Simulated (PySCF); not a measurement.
Gas-phase reaction: 2 CH3OCH3 + 3 C3H4 (allene) ⇌ CO2 + 3 C4H8 (1-butene)

Method: PySCF energies (xtb for GFN2) plus ideal-gas RRHO corrections (1 bar). The comparison is the NASA 1993 polynomial table, which mixes measured and estimated data. S°(298 K) at PBE0/def2-TZVP differs from the NASA 1993 table for C4H8 (1-butene) (-15 J/mol/K); whether the harmonic model or the table's entry is off was not settled. † marks an energy on the PBE0/def2-TZVP geometry and frequencies; other levels use their own. MP2 freezes the core. 6-31G* has spherical d functions here. All species are closed-shell singlets. B3LYP is the form with VWN-RPA correlation. MP2 isn't extrapolated to the basis-set limit; its ΔH°(298 K) is -690.0 kJ in def2-SVP and -637.2 kJ in def2-TZVPP. The harmonic model lacks anharmonicity and excited electronic states, which grow with temperature; levels with a mode under 35 cm⁻¹ are left out. Internal rotation in CH3OCH3, C4H8 (1-butene) is treated as a harmonic vibration of one conformer, which makes the entropy rough.

log10 K (1 bar standard state):

| T (K) | table | B3LYP/6-31G* | GFN2-xTB | M06-2X/def2-TZVP† | MP2/def2-SVP† | MP2/def2-TZVPP† |
|---|---|---|---|---|---|---|
| 500 | 55.9 | 49.3 | 48.3 | 49.6 | 63.5 | 57.9 |
| 600 | 45.4 | 39.6 | 38.7 | 39.9 | 51.4 | 46.8 |
| 800 | 32.3 | 27.6 | 26.8 | 27.7 | 36.4 | 32.9 |
| 1400 | 15.6 | 12.3 | 11.6 | 12.2 | 17.2 | 15.2 |
| 2000 | 9.0 | 6.3 | 5.6 | 6.1 | 9.6 | 8.2 |
Ten kJ in ΔG° is worth 1.04 decades in K at 500 K and 0.26 at 2000 K.
